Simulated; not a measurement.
Reaction: CH2ClF (SMILES FCCl) → F (doublet) + CH2Cl (SMILES Cl[CH2], doublet) (the C-F bond breaks)
Each species at its own B3LYP-D3(BJ)/def2-TZVP minimum.

Property: bond dissociation energy (0 K, harmonic B3LYP-D3(BJ) zero-point energies), in kcal/mol. UHF or UKS for unpaired electrons; spin-orbit terms are left out. CBS(X,Y): correlation extrapolated as X^-3, Hartree-Fock from the larger set (Q,5: extrapolated as (X+1)exp(-9√X)). A bracket is a step between two methods taken in the basis named. The functionals are non-relativistic, so their misses hold any scalar relativity. '+ core + X2C': CCSD(T) terms for core correlation (cc-pwCVTZ, 1s frozen past Ne) and scalar relativity (cc-pVTZ-DK).

CCSD(T)/CBS(cc-pV(Q+d)Z,cc-pV(5+d)Z) + [CCSDT(Q) - CCSD(T)]/cc-pV(D+d)Z + core + X2C gives 108.8 kcal/mol.

**Question.** What does PBE/def2-TZVPD give here, and how do the other levels compare?

**Answer.** PBE gives 111.4 kcal/mol, 2.6 kcal/mol above it. Differences of the others: r2SCAN/def2-TZVPD -4.4; PBE0/def2-TZVPD -3.8; wB97M-V/def2-TZVPD -0.3; CCSD(T)/CBS(cc-pV(Q+d)Z,cc-pV(5+d)Z) + core + X2C -0.1 kcal/mol. Nearer than PBE: wB97M-V/def2-TZVPD, CCSD(T)/CBS(cc-pV(Q+d)Z,cc-pV(5+d)Z) + core + X2C.
